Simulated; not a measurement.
Cost and result up the ladder for the cluster C5 (5 atoms). The state is a singlet with charge 0. Geometry: PBE-D4/def2-SVP.

```xyz
5

C     0.000   -0.001    0.000
C    -1.871    0.550    1.727
C     1.871   -0.548   -1.727
C     0.933   -0.275   -0.859
C    -0.933    0.274    0.860
```

The program on 4 threads of Arm Neoverse V2 on a shared host. Times are rough, and most runs start from the orbitals of an earlier one. PBE0-D4/def2-TZVPD serves as the yardstick here, not as an exact answer. Differences are given only for rows in sets of like size (and for xTB, whose basis is part of the method), since another set adds its own error. Binding counts from free atoms at the same level (C triplet; other spins of the atoms weren't run), without zero-point energy or a counterpoise term.

HSE06 is defined as in plane-wave codes, on full-range PBE exchange. Correlated methods freeze 5 core orbitals. The structure comes from a short search, and lower isomers may exist.

Run but left out: HF/STO-3G (restricted singlet, unstable in another Hartree–Fock run and untested here).

Correlated methods converge slowly with the basis.

| level | functions | binding energy per atom (eV) | difference from PBE0-D4/def2-TZVPD (eV) | remarks |
| --- | --- | --- | --- | --- |
| r2SCAN-D4/def2-TZVP | 155 | 5.39 | -0.02 | – |
| MP2/def2-TZVP | 155 | 5.39 | -0.02 | restricted SCF unstable |
| PBE0-D4/def2-SVP | 70 | 5.50 | – | – |
| RPA@PBE/def2-TZVP | 155 | 4.78 | -0.63 | – |
| PBE-D4/def2-TZVP | 155 | 5.76 | 0.35 | – |
| LDA (SPW92)/def2-TZVP | 155 | 6.41 | 0.99 | – |
| PBE0-D4/def2-TZVPD | 185 | 5.42 | 0.00 | – |
| HSE06-D4/def2-TZVP | 155 | 5.43 | 0.02 | – |
| revPBE-D4/def2-TZVP | 155 | 5.56 | 0.15 | – |
| PBE-D4/def2-TZVPD | 185 | 5.76 | 0.35 | – |
| BHLYP-D4/def2-TZVP | 155 | 4.92 | -0.50 | – |
| PBE-D4/def2-SVP | 70 | 5.84 | – | – |
| r2SCAN-D4/def2-TZVPD | 185 | 5.39 | -0.02 | – |
| B2PLYP/def2-TZVP (with forces) | 155 | 5.33 | -0.09 | – |

Question: Estimate how long each takes.

Answer: PBE-D4/def2-SVP 0.35 s; PBE0-D4/def2-SVP 0.4 s; LDA (SPW92)/def2-TZVP 0.45 s; PBE-D4/def2-TZVP 0.75 s; revPBE-D4/def2-TZVP 0.8 s; PBE-D4/def2-TZVPD 0.96 s; BHLYP-D4/def2-TZVP 1 s; MP2/def2-TZVP 1 s; HSE06-D4/def2-TZVP 1.1 s; PBE0-D4/def2-TZVPD 1.4 s; r2SCAN-D4/def2-TZVP 1.6 s; RPA@PBE/def2-TZVP 1.6 s; r2SCAN-D4/def2-TZVPD 2 s; B2PLYP/def2-TZVP (with forces) 3.8 s. On shared hardware such times vary by a factor of up to 3.
